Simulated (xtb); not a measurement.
# C2H3F2O (SMILES OC[C](F)F): GFN2-xTB

Aim: the vertical ionisation energy of C2H3F2O at GFN2-xTB, from 2 runs. 

Program for the calculation: xtb 6.7.1.

6 further runs of the same task are left out: 3 that didn't finish, 3 set aside as unsound or not needed.

## (1) The system as given

C2H3F2O: 8 atoms, total charge 0, spin state doublet. SMILES: `OC[C](F)F`. The shape is that of a GFN2-xTB optimisation. This is one conformer, not always the lowest.

Bond lengths: O1–C2 1.412 Å, C2–C3 1.494 Å, C3–F4 1.334 Å, C3–F5 1.343 Å, O1–H6 0.965 Å, C2–H7 1.097 Å, C2–H8 1.091 Å. Angles: O1–C2–C3 112.4°, C2–C3–F4 119.0°, C2–C3–F5 117.1°, F4–C3–F5 109.2°, O1–C2–H7 111.2°, O1–C2–H8 106.1°, C3–C2–H7 108.5°, C3–C2–H8 108.8°, C2–O1–H6 109.9°, H7–C2–H8 109.8°.

## (2) Energy and forces at GFN2-xTB

File geom.xyz:

```xyz
8
start
O     -0.92494     0.49093     0.96632
C      0.19965    -0.26171     0.56182
C      0.34140    -0.32104    -0.92408
F     -0.54836    -1.02038    -1.63111
F      0.60295     0.83222    -1.56110
H     -0.83476     1.40335     0.66412
H      1.12562     0.14910     0.98405
H      0.03845    -1.27247     0.93998
```

The run is started by

```sh
$ xtb geom.xyz --uhf 1 --gfn2 --grad --json --parallel 1 > geom.out 2> xtb.err
```

What it wrote (excerpt; [...] marks lines left out):

```text
* xtb version 6.7.1
[...]
          :  # basis functions                  23          :
[...]
          :  # electrons                        31          :
[...]
          :  Hamiltonian                  GFN2-xTB          :
[...]
          :  net charge                          0          :
          :  unpaired electrons                  1          :
[...]
   *** convergence criteria satisfied after 10 iterations ***
[...]
         ::                     SUMMARY                     ::
         :::::::::::::::::::::::::::::::::::::::::::::::::::::
         :: total energy             -19.250993587535 Eh    ::
         :: gradient norm              0.000417392607 Eh/a0 ::
         :: HOMO-LUMO gap             10.328896861005 eV    ::
         ::.................................................::
         :: SCC energy               -19.345122803576 Eh    ::
         :: -> isotropic ES            0.038159602325 Eh    ::
         :: -> anisotropic ES          0.002510078821 Eh    ::
         :: -> anisotropic XC         -0.008619093007 Eh    ::
         :: -> dispersion             -0.002957399366 Eh    ::
         :: repulsion energy           0.094129216041 Eh    ::
         :: add. restraining           0.000000000000 Eh    ::
         :: total charge              -0.000000000000 e     ::
         :::::::::::::::::::::::::::::::::::::::::::::::::::::
[...]
        16        1.0000           -0.3639308              -9.9031 (HOMO)
        17                          0.0156492               0.4258 (LUMO)
[...]
     #   Z          covCN         q      C6AA      α(0)
     1   8          1.655    -0.410    21.039     6.192
     2   6          3.676     0.065    19.707     6.360
     3   6          2.546     0.228    23.281     7.886
     4   9          0.786    -0.160    10.828     3.887
     5   9          0.786    -0.178    11.008     3.919
     6   1          0.805     0.305     0.705     1.319
     7   1          0.924     0.059     2.213     2.326
     8   1          0.924     0.090     1.878     2.143
[...]
     #   Z sym  total        # sym  WBO       # sym  WBO       # sym  WBO
 ---------------------------------------------------------------------------
     1   8      2.002 --     2      0.986     6      0.893
     2   6      3.956 --     3      1.004     1      0.986     8      0.963
                             7      0.962
     3   6      3.237 --     4      1.084     5      1.060     2      1.004
     4   9      1.194 --     3      1.084
     5   9      1.169 --     3      1.060
     6   1      0.907 --     1      0.893
     7   1      0.997 --     2      0.962
     8   1      0.992 --     2      0.963
 ---------------------------------------------------------------------------
[...]
molecular dipole:
                 x           y           z       tot (Debye)
 q only:        0.501       0.087       0.592
   full:        0.577       0.258       0.537       2.108
molecular quadrupole (traceless):
[...]
          | TOTAL ENERGY              -19.250993587535 Eh   |
          | GRADIENT NORM               0.000417392607 Eh/α |
          | HOMO-LUMO GAP              10.328896861005 eV   |
           -------------------------------------------------
[...]
```

Standard error:

```text
normal termination of xtb
```

It took 0.017 s on 1 thread of Arm Neoverse V2, shared host.

## (3) The singlet cation: the energy at GFN2-xTB

File struc.xyz:

```xyz
8

O     -0.92494     0.49093     0.96632
C      0.19965    -0.26171     0.56182
C      0.34140    -0.32104    -0.92408
F     -0.54836    -1.02038    -1.63111
F      0.60295     0.83222    -1.56110
H     -0.83476     1.40335     0.66412
H      1.12562     0.14910     0.98405
H      0.03845    -1.27247     0.93998
```

The run is started by

```sh
$ xtb -c 1 --gfn 2 --scc --dipole -- struc.xyz > struc.out 2> xtb.err
```

What it wrote (excerpt; [...] marks lines left out):

```text
* xtb version 6.7.1
[...]
          :  # basis functions                  23          :
[...]
          :  # electrons                        30          :
[...]
          :  Hamiltonian                  GFN2-xTB          :
[...]
          :  net charge                          1          :
          :  unpaired electrons                  0          :
[...]
   *** convergence criteria satisfied after 12 iterations ***
[...]
         ::                     SUMMARY                     ::
         :::::::::::::::::::::::::::::::::::::::::::::::::::::
         :: total energy             -18.729805484614 Eh    ::
         :: gradient norm              0.141365324003 Eh/a0 ::
         :: HOMO-LUMO gap              0.809729250959 eV    ::
         ::.................................................::
         :: SCC energy               -18.823934700655 Eh    ::
         :: -> isotropic ES            0.157913485082 Eh    ::
         :: -> anisotropic ES          0.002993501494 Eh    ::
         :: -> anisotropic XC         -0.005174741686 Eh    ::
         :: -> dispersion             -0.002460739712 Eh    ::
         :: repulsion energy           0.094129216041 Eh    ::
         :: add. restraining           0.000000000000 Eh    ::
         :: total charge               1.000000000000 e     ::
         :::::::::::::::::::::::::::::::::::::::::::::::::::::
[...]
        15        2.0000           -0.7031365             -19.1333 (HOMO)
        16        0.0000           -0.6733795             -18.3236 (LUMO)
[...]
     #   Z          covCN         q      C6AA      α(0)
     1   8          1.655    -0.245    18.074     5.739
     2   6          3.676     0.040    20.125     6.428
     3   6          2.546     0.397    20.364     7.375
     4   9          0.786     0.052     8.937     3.531
     5   9          0.786     0.027     9.140     3.571
     6   1          0.805     0.370     0.543     1.158
     7   1          0.924     0.165     1.297     1.781
     8   1          0.924     0.195     1.123     1.657
[...]
          | TOTAL ENERGY              -18.729805484614 Eh   |
          | GRADIENT NORM               0.141365324003 Eh/α |
          | HOMO-LUMO GAP               0.809729250959 eV   |
           -------------------------------------------------
[...]
```

Standard error:

```text
normal termination of xtb
```

It took 0.017 s on 1 thread of Arm Neoverse V2, shared host.

## (4) Summary of results

At GFN2-xTB:

```
                                          quantity         value
                     doublet C2H3F2O: total energy  -19.25099 Eh
                    doublet C2H3F2O: dipole moment        2.11 D
      doublet C2H3F2O: HOMO energy (partly filled)      -9.90 eV
                      doublet C2H3F2O: LUMO energy       0.43 eV
                doublet C2H3F2O: dispersion energy  -7.76 kJ/mol
         doublet C2H3F2O: largest force on an atom    0.011 eV/Å
   doublet C2H3F2O: mean polarisability (D4 model)    34.0 bohr³
                      singlet cation: total energy  -18.72981 Eh
                       singlet cation: HOMO energy     -19.13 eV
                       singlet cation: LUMO energy     -18.32 eV
                     singlet cation: HOMO–LUMO gap       0.81 eV
                 singlet cation: dispersion energy  -6.46 kJ/mol
    singlet cation: mean polarisability (D4 model)    31.2 bohr³
vertical ionisation energy (to the singlet cation)     14.182 eV
```

What this shows: Removing an electron at fixed nuclei costs 14.18 eV (1368 kJ/mol). Only the singlet of the ionised species was computed; a triplet could lie lower. xTB total energies overstate such differences by several eV unless an empirical shift is taken off; none is applied here. Mulliken charges (doublet C2H3F2O) run from -0.41 on O1 to +0.31 on H6. Mulliken charges (singlet cation) run from -0.24 on O1 to +0.40 on C3.
